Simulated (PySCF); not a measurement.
# BCl (SMILES [B]Cl) at CISD/STO-6G

What is the vertical singlet–triplet gap of BCl at CISD/STO-6G? Input form: a Python script.

Program for the calculation: PySCF 2.14.0.

17 further runs of the same task are left out: 7 that didn't finish, 10 set aside as unsound or not needed.

### Step 1. The molecule

BCl: 2 atoms, total charge 0, spin state singlet. SMILES: `[B]Cl`. The coordinates come from a PBE0-D4/def2-TZVP relaxation.

Bond lengths: B1–Cl2 1.718 Å.

### Step 2. A single-point energy at CISD/STO-6G

File calc.py:

```python
from pyscf import gto, scf, ci

system = gto.M(
    atom=[
    ('B', (-0.000000, -0.000000, -0.069660)),
    ('Cl', (0.000000, 0.000000, 1.648190)),
],
    max_memory=1860,
    basis='sto-6g',
    verbose=3,
    spin=0,
)

mf = scf.RHF(system)
mf.conv_tol = 1e-10
mf.kernel()
if not mf.converged:
    mf = mf.newton().run(mf.mo_coeff, mf.mo_occ)

cisd = ci.CISD(mf, frozen=6)
cisd.kernel()
etot = cisd.e_tot
print('E = %.10f Eh' % etot)
```

Started as:

```sh
OMP_NUM_THREADS=1 python calc.py
```

Log:

```text
converged SCF energy = -482.502731429816
E(RCISD) = -482.5642683936484  E_corr = -0.06153696383202578
E = -482.5642683936 Eh
```

Wall time 0.62 s (1 thread of Arm Neoverse V2, shared host); peak memory 0.1 GiB.

### Step 3. The triplet, same level

File input.py:

```python
from pyscf import gto, scf, ci

molecule = gto.M(
    atom='B -0.000000 -0.000000 -0.069660; Cl 0.000000 0.000000 1.648190',
    verbose=3,
    basis='sto-6g',
    charge=0,
    max_memory=1860,
    spin=2,
)

myscf = scf.UHF(molecule)
myscf.conv_tol = 1e-10
myscf.kernel()
if not myscf.converged:
    myscf = myscf.newton().run(myscf.mo_coeff, myscf.mo_occ)

cisd = ci.CISD(myscf, frozen=6)
cisd.kernel()
etot = cisd.e_tot
print('E = %.10f Eh' % etot)
```

Started as:

```sh
OMP_NUM_THREADS=1 python input.py
```

Log:

```text
WARN: HOMO 0.173364623310141 >= LUMO -0.195081913053202

converged SCF energy = -482.468149781394  <S^2> = 2.0056399  2S+1 = 3.0037576
E(UCISD) = -482.4934930565046  E_corr = -0.02534327511036763
E = -482.4934930565 Eh
```

It took 0.71 s on 1 thread of Arm Neoverse V2, shared host; peak memory 0.1 GiB.

### Step 4. What came out

At CISD/STO-6G, 6 core orbitals frozen:

```
                                                           quantity          value
                                              singlet: total energy  -482.56427 Eh
                      singlet: dipole moment (Hartree–Fock density)         0.34 D
                       singlet: HOMO energy (Hartree–Fock orbitals)       -8.25 eV
                       singlet: LUMO energy (Hartree–Fock orbitals)        6.37 eV
                     singlet: HOMO–LUMO gap (Hartree–Fock orbitals)       14.62 eV
               singlet: correlation energy (6 core orbitals frozen)      -61.5 mEh
                                              triplet: total energy  -482.49349 Eh
                      triplet: dipole moment (Hartree–Fock density)         1.97 D
triplet: HOMO energy (Hartree–Fock orbitals) (highest over α and β)       -6.86 eV
 triplet: LUMO energy (Hartree–Fock orbitals) (lowest over α and β)        5.37 eV
               triplet: correlation energy (6 core orbitals frozen)      -25.3 mEh
                         triplet: ⟨S²⟩ of the reference determinant          2.006
                   vertical energy of the triplet above the singlet       1.926 eV
```

In words: At this shape the triplet lies 1.93 eV (186 kJ/mol) above the singlet. In a minimal basis such a difference can be off by several eV, whatever the method.
